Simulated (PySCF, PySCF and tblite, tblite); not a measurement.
# C₃H₉N: conformers and averaged spectra

Which conformers does C₃H₉N (`CCNC`) populate, and what do their averaged NMR parameters look like?

Computed with tblite 0.8.0 (tight binding) and PySCF 2.14.0 (DFT, with response routines of our own); each step states its level. Atoms count from 0 throughout.

## (1) The molecule as given

13 atoms, charge 0, multiplicity 1; geometry from: MMFF94s geometry.

Bonds of the start (Å): C0–C1 1.51, C0–H4 1.10, C0–H5 1.10, C0–H6 1.09, C1–H7 1.10, C1–H8 1.09, C1–N2 1.48, C3–H10 1.09, C3–H11 1.08, C3–H12 1.10, N2–C3 1.45, N2–H9 1.02.

## (2) GFN2-xTB relaxation, conformer 1

The job: settings as JSON, then the geometry in Å.

```
{"job": {"xc": "GFN2-xTB", "basis": "xTB", "kind": "relax"}, "charge": 0, "multiplicity": 1}
C     -1.846400     0.032600     0.114700
C     -0.438700     0.390100    -0.308100
N      0.509100    -0.593700     0.264800
C      1.872000    -0.262800    -0.113700
H     -2.560900     0.755900    -0.301700
H     -1.973100     0.054700     1.202200
H     -2.136700    -0.957800    -0.244700
H     -0.189200     1.399600     0.060900
H     -0.367000     0.381600    -1.391400
H      0.411400    -0.600400     1.282000
H      2.170800     0.707300     0.279100
H      2.002200    -0.287100    -1.190100
H      2.542100    -1.019500     0.328400
```

Started as:

```console
> OMP_NUM_THREADS=1 python ens_run.py task.json out
```

This one command runs the whole study; its stages follow in the order run.

Standard output:

```text
step      E/eV     max force
  0    -378.72050    1.159
  1    -378.75990    0.487
  2    -378.76818    0.278
  3    -378.77566    0.160
  4    -378.77729    0.122
  5    -378.77825    0.111
  6    -378.77916    0.096
  7    -378.78028    0.102
  8    -378.78094    0.063
  9    -378.78124    0.045
 10    -378.78138    0.040
 11    -378.78149    0.025
 12    -378.78149    0.025
 13    -378.78154    0.022
 14    -378.78159    0.019
 15    -378.78164    0.021
 16    -378.78171    0.027
 17    -378.78178    0.025
 18    -378.78185    0.024
 19    -378.78193    0.030
 20    -378.78202    0.031
 21    -378.78211    0.028
 22    -378.78220    0.021
 23    -378.78228    0.022
 24    -378.78235    0.021
 25    -378.78239    0.014
 26    -378.78241    0.009
 27    -378.78242    0.009
 28    -378.78243    0.008
 29    -378.78244    0.009
 30    -378.78245    0.009
 31    -378.78245    0.008
 32    -378.78246    0.009
 33    -378.78247    0.009
 34    -378.78249    0.013
 35    -378.78250    0.016
 36    -378.78252    0.012
 37    -378.78253    0.008
 38    -378.78254    0.007
 39    -378.78254    0.011
 40    -378.78256    0.012
 41    -378.78256    0.009
 42    -378.78257    0.005
 43    -378.78257    0.004
 44    -378.78257    0.005
 45    -378.78258    0.005
 46    -378.78258    0.004
```

Gain 0.062 eV; displacement 0.04 Å root mean square.

**GFN2-xTB relaxation, conformer 2**

The job: settings as JSON, then the geometry in Å.

```
{"job": {"xc": "GFN2-xTB", "basis": "xTB", "kind": "relax"}, "charge": 0, "multiplicity": 1}
C      1.479600    -0.109600     0.373300
C      0.446700    -0.550600    -0.673800
N     -0.668800     0.359100    -0.801000
C     -1.603000     0.302900     0.309800
H      1.051100    -0.119500     1.392400
H      1.829200     0.903600     0.158900
H      2.334500    -0.777700     0.361800
H      0.108100    -1.565100    -0.436500
H      0.959600    -0.615000    -1.635100
H     -0.340300     1.316400    -0.903100
H     -1.144900     0.633500     1.249000
H     -1.990700    -0.723400     0.458400
H     -2.465500     0.946000     0.128200
```

Standard output:

```text
step      E/eV     max force
  0    -378.73760    0.679
  1    -378.75873    0.292
  2    -378.76942    0.270
  3    -378.77540    0.192
  4    -378.78000    0.145
  5    -378.78170    0.155
  6    -378.78308    0.149
  7    -378.78426    0.105
  8    -378.78501    0.071
  9    -378.78537    0.055
 10    -378.78563    0.051
 11    -378.78592    0.047
 12    -378.78619    0.044
 13    -378.78638    0.039
 14    -378.78638    0.039
 15    -378.78647    0.032
 16    -378.78666    0.021
 17    -378.78670    0.021
 18    -378.78683    0.028
 19    -378.78690    0.023
 20    -378.78698    0.026
 21    -378.78705    0.023
 22    -378.78711    0.021
 23    -378.78715    0.016
 24    -378.78719    0.015
 25    -378.78721    0.014
 26    -378.78724    0.013
 27    -378.78726    0.012
 28    -378.78728    0.012
 29    -378.78730    0.013
 30    -378.78731    0.010
 31    -378.78732    0.008
 32    -378.78733    0.008
 33    -378.78734    0.011
 34    -378.78736    0.010
 35    -378.78737    0.012
 36    -378.78739    0.014
 37    -378.78742    0.016
 38    -378.78746    0.020
 39    -378.78751    0.021
 40    -378.78756    0.015
 41    -378.78760    0.017
 42    -378.78763    0.014
 43    -378.78766    0.016
 44    -378.78769    0.012
 45    -378.78771    0.008
 46    -378.78772    0.006
 47    -378.78772    0.008
 48    -378.78773    0.010
 49    -378.78774    0.008
 50    -378.78775    0.009
 51    -378.78776    0.007
 52    -378.78777    0.006
 53    -378.78777    0.005
 54    -378.78777    0.004
 55    -378.78778    0.004
```

Relaxing gained 0.050 eV and moved the atoms by 0.05 Å on average (rms).

**GFN2-xTB relaxation, conformer 3**

The job: settings as JSON, then the geometry in Å.

```
{"job": {"xc": "GFN2-xTB", "basis": "xTB", "kind": "relax"}, "charge": 0, "multiplicity": 1}
C     -1.428200    -0.375700     0.495900
C     -0.576500     0.742500    -0.091400
N      0.855800     0.590400     0.253800
C      1.475400    -0.510900    -0.458700
H     -2.495800    -0.154100     0.327200
H     -1.295600    -0.465900     1.575500
H     -1.219300    -1.337300     0.030500
H     -0.911300     1.693800     0.343900
H     -0.708600     0.803400    -1.165400
H      1.325600     1.453000    -0.004900
H      1.068000    -1.484100    -0.130800
H      2.542800    -0.531900    -0.219200
H      1.363400    -0.422700    -1.525500
```

Standard output:

```text
step      E/eV     max force
  0    -378.68826    1.061
  1    -378.72230    0.275
  2    -378.72628    0.177
  3    -378.73346    0.176
  4    -378.73591    0.132
  5    -378.73741    0.124
  6    -378.73826    0.102
  7    -378.73917    0.067
  8    -378.73974    0.060
  9    -378.74010    0.041
 10    -378.74036    0.043
 11    -378.74063    0.044
 12    -378.74090    0.046
 13    -378.74109    0.038
 14    -378.74109    0.038
 15    -378.74117    0.028
 16    -378.74131    0.022
 17    -378.74135    0.023
 18    -378.74144    0.021
 19    -378.74149    0.019
 20    -378.74157    0.019
 21    -378.74164    0.024
 22    -378.74170    0.026
 23    -378.74175    0.025
 24    -378.74181    0.020
 25    -378.74187    0.019
 26    -378.74192    0.017
 27    -378.74196    0.022
 28    -378.74201    0.023
 29    -378.74206    0.018
 30    -378.74210    0.015
 31    -378.74212    0.011
 32    -378.74213    0.009
 33    -378.74214    0.008
 34    -378.74216    0.008
 35    -378.74216    0.008
 36    -378.74217    0.008
 37    -378.74218    0.010
 38    -378.74220    0.009
 39    -378.74221    0.008
 40    -378.74222    0.008
 41    -378.74222    0.007
 42    -378.74223    0.006
 43    -378.74223    0.006
 44    -378.74224    0.006
 45    -378.74224    0.005
 46    -378.74224    0.005
 47    -378.74225    0.004
```

Gain 0.054 eV; displacement 0.04 Å root mean square.

## (3) DFT optimisation, conformer 1: PBE0-D3(BJ)/def2-SVP

The job: settings as JSON, then the geometry in Å.

```
{"job": {"kind": "geom", "xc": "PBE0", "basis": "def2-SVP", "d3": "d3bj", "grid": 1, "maxiter": 40}, "charge": 0, "multiplicity": 1}
C     -1.860501     0.038002     0.121928
C     -0.439381     0.401612    -0.283427
N      0.500177    -0.578696     0.228060
C      1.875803    -0.269622    -0.096205
H     -2.569020     0.730685    -0.324705
H     -1.971742     0.077467     1.203764
H     -2.092340    -0.969654    -0.211581
H     -0.204606     1.426088     0.062552
H     -0.353610     0.394811    -1.374929
H      0.394312    -0.648756     1.236739
H      2.199429     0.723145     0.256231
H      1.993515    -0.298937    -1.180118
H      2.523577    -1.025658     0.343963
```

Standard output:

```text
step   0  E = -174.14351674  max force = 0.013787
step   1  E = -174.14460859  max force = 0.002362
step   2  E = -174.14463097  max force = 0.000362
step   3  E = -174.14463456  max force = 0.000158
optimisation converged
```

It took 12 s on 1 thread of Arm Neoverse V1, shared host; peak memory 0.41 GiB.

Gain 0.030 eV; displacement 0.02 Å root mean square.

## (4) DFT optimisation, conformer 2: PBE0-D3(BJ)/def2-SVP

The job: settings as JSON, then the geometry in Å.

```
{"job": {"kind": "geom", "xc": "PBE0", "basis": "def2-SVP", "d3": "d3bj", "grid": 1, "maxiter": 40}, "charge": 0, "multiplicity": 1}
C      1.489163    -0.123179     0.390205
C      0.462852    -0.532397    -0.672070
N     -0.692603     0.333804    -0.796690
C     -1.598421     0.310816     0.333110
H      1.049758    -0.144455     1.384795
H      1.856651     0.882889     0.193544
H      2.332923    -0.808021     0.374865
H      0.094056    -1.539371    -0.456967
H      0.951614    -0.554002    -1.650980
H     -0.387195     1.286746    -0.972304
H     -1.165904     0.683012     1.273014
H     -1.929079    -0.716149     0.490173
H     -2.468205     0.920794     0.091578
```

Standard output:

```text
step   0  E = -174.14182973  max force = 0.013550
step   1  E = -174.14315812  max force = 0.003046
step   2  E = -174.14318561  max force = 0.000352
step   3  E = -174.14318738  max force = 0.000264
optimisation converged
```

Run time: 11 s. Hardware: 1 thread of Arm Neoverse V1, shared host; peak memory 0.42 GiB.

Gain 0.037 eV; displacement 0.03 Å root mean square.

## (5) DFT optimisation, conformer 3: PBE0-D3(BJ)/def2-SVP

The job: settings as JSON, then the geometry in Å.

```
{"job": {"kind": "geom", "xc": "PBE0", "basis": "def2-SVP", "d3": "d3bj", "grid": 1, "maxiter": 40}, "charge": 0, "multiplicity": 1}
C     -1.440353    -0.370136     0.495872
C     -0.575501     0.737627    -0.097013
N      0.824267     0.565763     0.255861
C      1.481249    -0.510772    -0.457572
H     -2.491684    -0.132552     0.354851
H     -1.236855    -0.462321     1.558986
H     -1.238099    -1.324616     0.017980
H     -0.898820     1.696800     0.315821
H     -0.725693     0.769807    -1.191940
H      1.320319     1.433188     0.074931
H      1.068171    -1.463297    -0.128694
H      2.542700    -0.497628    -0.216989
H      1.365911    -0.441376    -1.551226
```

Standard output:

```text
step   0  E = -174.14223406  max force = 0.012217
step   1  E = -174.14340571  max force = 0.002340
step   2  E = -174.14342892  max force = 0.000369
step   3  E = -174.14343180  max force = 0.000280
optimisation converged
```

Wall time 11 s (1 thread of Arm Neoverse V1, shared host); peak memory 0.42 GiB.

Relaxing gained 0.033 eV and moved the atoms by 0.03 Å on average (rms).

## (6) Shieldings, conformer 1: PBE0/pcSseg-1 in chloroform

The job: settings as JSON, then the geometry in Å.

```
{"job": {"xc": "PBE0", "basis": "pcSseg-1", "solvent": "chloroform", "kind": "nmr", "pop": true}, "charge": 0, "multiplicity": 1}
C     -1.785158     0.060917     0.142407
C     -0.370094     0.427100    -0.259246
N      0.586138    -0.528721     0.246821
C      1.954340    -0.224339    -0.081744
H     -2.516013     0.761207    -0.288237
H     -1.907507     0.088106     1.237964
H     -2.030242    -0.956532    -0.197007
H     -0.149087     1.472099     0.062745
H     -0.290750     0.436857    -1.361383
H      0.478723    -0.617974     1.254940
H      2.298928     0.781848     0.247588
H      2.095775    -0.268398    -1.174614
H      2.627695    -0.973417     0.361801
```

Standard output:

```text
coarse grid: 9904 points
cycle   1  E = -174.1912492835  dE =  1.652e-01  |g| = 3.427e-01  |ddm| = 2.871e+00
cycle   2  E = -174.1870575143  dE =  4.192e-03  |g| = 3.809e-01  |ddm| = 6.438e-01
cycle   3  E = -174.2221232481  dE = -3.507e-02  |g| = 3.727e-02  |ddm| = 3.404e-01
cycle   4  E = -174.2223243667  dE = -2.011e-04  |g| = 1.847e-02  |ddm| = 3.332e-02
cycle   5  E = -174.2223938712  dE = -6.950e-05  |g| = 3.042e-03  |ddm| = 1.367e-02
cycle   6  E = -174.2223958206  dE = -1.949e-06  |g| = 5.080e-04  |ddm| = 2.564e-03
final grid: 92968 points
cycle   7  E = -174.2442311904  dE = -2.155e-05  |g| = 7.305e-03  |ddm| = 1.823e-02
cycle   8  E = -174.2442277031  dE =  3.487e-06  |g| = 8.281e-03  |ddm| = 1.271e-02
cycle   9  E = -174.2442449309  dE = -1.723e-05  |g| = 4.778e-04  |ddm| = 6.756e-03
cycle  10  E = -174.2442449732  dE = -4.236e-08  |g| = 1.528e-04  |ddm| = 4.015e-04
cycle  11  E = -174.2442449778  dE = -4.607e-09  |g| = 2.049e-05  |ddm| = 1.101e-04
cycle  12  E = -174.2442449779  dE = -7.515e-11  |g| = 9.794e-06  |ddm| = 2.433e-05
converged SCF energy = -174.2442449779

GIAO shielding tensors (ppm)
atom      isotropic    diamagn.    paramagn.     s11        s22        s33       span
  0 C      167.133     246.675     -79.542    153.075    162.654    185.670     32.594
  1 C      135.834     246.067    -110.233    113.581    126.481    167.439     53.858
  2 N      220.004     320.562    -100.558    177.410    226.338    256.264     78.854
  3 C      146.328     243.695     -97.367    120.101    134.065    184.817     64.717
  4 H       30.069      28.331       1.738     26.032     27.335     36.840     10.808
  5 H       30.297      29.659       0.638     26.547     28.470     35.875      9.328
  6 H       30.049      29.286       0.763     26.379     27.996     35.771      9.392
  7 H       28.809      31.061      -2.251     24.976     27.652     33.800      8.824
  8 H       28.984      31.159      -2.176     24.927     28.291     33.733      8.806
  9 H       31.663      34.185      -2.522     22.687     32.227     40.074     17.387
 10 H       28.916      28.679       0.237     24.727     26.675     35.346     10.619
 11 H       28.958      28.901       0.057     24.948     26.888     35.038     10.090
 12 H       28.527      27.946       0.581     24.230     26.237     35.114     10.884
```

It took 11 s on 1 thread of Arm Neoverse V1, shared host; peak memory 0.59 GiB.

In short: HOMO -6.30 eV, LUMO 1.69 eV; dipole 1.14 D.

Orbitals, density, ELF and potential are computed afterwards from the orbital file.

Frontier orbitals at PBE0/pcSseg-1, with the share of their density that lies nearest to each atom:

```
orbital  energy (eV)                                                                           lies on
   HOMO        -6.30                                           N2 61 %; H7, H10 about 9 % each; H9 7 %
   LUMO         1.69  H7, H9 about 15 % each; H5, H8, H10 about 10 % each; H4, H11, H12 about 7 % each
```

ELF in a plane through or near 6 of the atoms.

Values, 10 rows by 14 columns:
```
0.00 0.00 0.00 0.00 0.00 0.00 0.00 0.00 0.00 0.00 0.00 0.00 0.00 0.00
0.00 0.00 0.00 0.00 0.00 0.00 0.00 0.00 0.00 0.00 0.00 0.00 0.00 0.00
0.00 0.00 0.00 0.06 0.02 0.02 0.46 0.21 0.00 0.05 0.04 0.00 0.00 0.00
0.00 0.00 0.71 0.99 0.80 0.15 0.93 0.75 0.04 0.65 0.55 0.04 0.00 0.00
0.00 0.00 0.77 0.98 0.90 0.78 0.20 0.57 0.41 0.40 0.54 0.08 0.01 0.00
0.00 0.00 0.05 0.32 0.25 0.62 0.64 0.57 0.92 0.26 0.89 0.83 0.07 0.00
0.00 0.00 0.01 0.24 0.76 0.28 0.14 0.87 0.55 0.30 0.99 0.99 0.10 0.00
0.00 0.00 0.00 0.04 0.19 0.02 0.17 0.88 0.50 0.01 0.22 0.13 0.00 0.00
0.00 0.00 0.00 0.00 0.00 0.00 0.01 0.12 0.03 0.00 0.00 0.00 0.00 0.00
0.00 0.00 0.00 0.00 0.00 0.00 0.00 0.00 0.00 0.00 0.00 0.00 0.00 0.00
```
The map spans 10.5 Å across and 7.9 Å up, centred on the molecule. Atoms in the plane (x, y in Å): C0 (1.9, 0.1), C1 (0.5, -0.4), N2 (-0.6, 0.5), C3 (-1.9, 0.0), H4 (2.6, -0.6), H12 (-2.6, 0.8).

On the surface of density 0.002 e/bohr³ the electrostatic potential runs from -1.79 V near N2 to 1.25 V near H9.

## (7) Single-point energy, conformer 1: PBE0/def2-SVP in chloroform

Changed since step 6:

```diff
@@ -1,2 +1,2 @@
-{"job": {"xc": "PBE0", "basis": "pcSseg-1", "solvent": "chloroform", "kind": "nmr", "pop": true}, "charge": 0, "multiplicity": 1}
+{"job": {"xc": "PBE0", "basis": "def2-SVP", "solvent": "chloroform", "kind": "sp"}, "charge": 0, "multiplicity": 1}
 C     -1.785158     0.060917     0.142407
```

Standard output:

```text
coarse grid: 9904 points
cycle   1  E = -174.0913019983  dE =  1.386e-01  |g| = 3.224e-01  |ddm| = 3.301e+00
cycle   2  E = -174.0890065502  dE =  2.295e-03  |g| = 3.505e-01  |ddm| = 7.413e-01
cycle   3  E = -174.1194829166  dE = -3.048e-02  |g| = 3.373e-02  |ddm| = 3.897e-01
cycle   4  E = -174.1196579282  dE = -1.750e-04  |g| = 1.698e-02  |ddm| = 3.982e-02
cycle   5  E = -174.1197201114  dE = -6.218e-05  |g| = 2.853e-03  |ddm| = 1.577e-02
cycle   6  E = -174.1197219320  dE = -1.821e-06  |g| = 4.153e-04  |ddm| = 2.842e-03
final grid: 92968 points
cycle   7  E = -174.1409437602  dE = -1.988e-05  |g| = 7.005e-03  |ddm| = 1.968e-02
cycle   8  E = -174.1409410707  dE =  2.689e-06  |g| = 7.779e-03  |ddm| = 1.517e-02
cycle   9  E = -174.1409567989  dE = -1.573e-05  |g| = 4.379e-04  |ddm| = 8.144e-03
cycle  10  E = -174.1409568370  dE = -3.804e-08  |g| = 1.261e-04  |ddm| = 4.419e-04
cycle  11  E = -174.1409568403  dE = -3.329e-09  |g| = 1.723e-05  |ddm| = 1.157e-04
cycle  12  E = -174.1409568403  dE = -5.730e-11  |g| = 8.306e-06  |ddm| = 2.414e-05
converged SCF energy = -174.1409568403
```

Wall time 3 s (1 thread of Arm Neoverse V1, shared host); peak memory 0.55 GiB.

This run: HOMO -6.17 eV, LUMO 2.03 eV; dipole 1.04 D.

## (8) Shieldings, conformer 2: PBE0/pcSseg-1 in chloroform

The job: settings as JSON, then the geometry in Å.

```
{"job": {"xc": "PBE0", "basis": "pcSseg-1", "solvent": "chloroform", "kind": "nmr", "pop": false}, "charge": 0, "multiplicity": 1}
C      1.457494    -0.125117     0.554678
C      0.446065    -0.526902    -0.516025
N     -0.732052     0.302729    -0.638807
C     -1.622776     0.299429     0.494148
H      1.019900    -0.148789     1.564774
H      1.835467     0.895548     0.378026
H      2.323898    -0.804910     0.554758
H      0.109088    -1.562637    -0.330674
H      0.947940    -0.550422    -1.498564
H     -0.468613     1.254570    -0.882219
H     -1.192335     0.666225     1.451025
H     -1.983975    -0.726667     0.676546
H     -2.507972     0.916308     0.274919
```

Standard output:

```text
coarse grid: 9904 points
cycle   1  E = -174.1892084403  dE =  1.554e-01  |g| = 3.452e-01  |ddm| = 2.864e+00
cycle   2  E = -174.1858302741  dE =  3.378e-03  |g| = 3.783e-01  |ddm| = 6.508e-01
cycle   3  E = -174.2204577745  dE = -3.463e-02  |g| = 3.647e-02  |ddm| = 3.374e-01
cycle   4  E = -174.2206620909  dE = -2.043e-04  |g| = 1.591e-02  |ddm| = 3.186e-02
cycle   5  E = -174.2207114160  dE = -4.933e-05  |g| = 4.453e-03  |ddm| = 1.374e-02
cycle   6  E = -174.2207156188  dE = -4.203e-06  |g| = 4.082e-04  |ddm| = 3.520e-03
final grid: 92968 points
cycle   7  E = -174.2425907320  dE = -2.231e-05  |g| = 7.404e-03  |ddm| = 1.979e-02
cycle   8  E = -174.2425867938  dE =  3.938e-06  |g| = 8.482e-03  |ddm| = 1.291e-02
cycle   9  E = -174.2426047579  dE = -1.796e-05  |g| = 3.753e-04  |ddm| = 6.818e-03
cycle  10  E = -174.2426047805  dE = -2.261e-08  |g| = 1.766e-04  |ddm| = 3.448e-04
cycle  11  E = -174.2426047866  dE = -6.150e-09  |g| = 2.658e-05  |ddm| = 1.323e-04
cycle  12  E = -174.2426047868  dE = -1.399e-10  |g| = 7.146e-06  |ddm| = 2.631e-05
converged SCF energy = -174.2426047868

GIAO shielding tensors (ppm)
atom      isotropic    diamagn.    paramagn.     s11        s22        s33       span
  0 C      170.981     249.037     -78.056    148.568    177.307    187.069     38.501
  1 C      138.125     244.083    -105.958    115.813    130.544    168.019     52.206
  2 N      227.995     320.074     -92.080    188.254    214.287    281.442     93.188
  3 C      150.232     244.989     -94.757    129.751    136.684    184.260     54.509
  4 H       29.573      30.519      -0.946     25.008     29.358     34.353      9.345
  5 H       30.817      30.238       0.579     27.273     28.465     36.713      9.441
  6 H       30.498      29.004       1.494     26.446     27.808     37.239     10.793
  7 H       28.901      30.418      -1.517     23.913     28.831     33.958     10.045
  8 H       28.368      29.773      -1.405     22.531     28.245     34.328     11.796
  9 H       31.582      33.561      -1.979     22.919     30.821     41.006     18.087
 10 H       28.532      29.899      -1.367     23.549     27.493     34.555     11.006
 11 H       29.339      29.248       0.090     25.523     26.983     35.511      9.989
 12 H       28.661      28.202       0.459     24.424     26.412     35.149     10.724
```

It took 6.5 s on 1 thread of Arm Neoverse V1, shared host; peak memory 0.6 GiB.

Key values: HOMO -6.20 eV, LUMO 1.62 eV; dipole 1.16 D.

## (9) Single-point energy, conformer 2: PBE0/def2-SVP in chloroform

Changed since step 8:

```diff
@@ -1,2 +1,2 @@
-{"job": {"xc": "PBE0", "basis": "pcSseg-1", "solvent": "chloroform", "kind": "nmr", "pop": false}, "charge": 0, "multiplicity": 1}
+{"job": {"xc": "PBE0", "basis": "def2-SVP", "solvent": "chloroform", "kind": "sp"}, "charge": 0, "multiplicity": 1}
 C      1.457494    -0.125117     0.554678
```

Standard output:

```text
coarse grid: 9904 points
cycle   1  E = -174.0892588035  dE =  1.284e-01  |g| = 3.248e-01  |ddm| = 3.297e+00
cycle   2  E = -174.0878243943  dE =  1.434e-03  |g| = 3.473e-01  |ddm| = 7.469e-01
cycle   3  E = -174.1177638691  dE = -2.994e-02  |g| = 3.303e-02  |ddm| = 3.866e-01
cycle   4  E = -174.1179447206  dE = -1.809e-04  |g| = 1.444e-02  |ddm| = 3.971e-02
cycle   5  E = -174.1179876062  dE = -4.289e-05  |g| = 4.106e-03  |ddm| = 1.553e-02
cycle   6  E = -174.1179913781  dE = -3.772e-06  |g| = 3.325e-04  |ddm| = 3.888e-03
final grid: 92968 points
cycle   7  E = -174.1392887627  dE = -2.086e-05  |g| = 7.089e-03  |ddm| = 2.261e-02
cycle   8  E = -174.1392857012  dE =  3.061e-06  |g| = 7.956e-03  |ddm| = 1.525e-02
cycle   9  E = -174.1393020499  dE = -1.635e-05  |g| = 3.383e-04  |ddm| = 8.169e-03
cycle  10  E = -174.1393020700  dE = -2.010e-08  |g| = 1.483e-04  |ddm| = 3.789e-04
cycle  11  E = -174.1393020746  dE = -4.597e-09  |g| = 2.363e-05  |ddm| = 1.411e-04
cycle  12  E = -174.1393020747  dE = -1.176e-10  |g| = 5.986e-06  |ddm| = 2.856e-05
converged SCF energy = -174.1393020747
```

Run time: 3 s. Hardware: 1 thread of Arm Neoverse V1, shared host; peak memory 0.56 GiB.

This run: HOMO -6.07 eV, LUMO 1.94 eV; dipole 1.08 D.

[end of part 1 of 4]
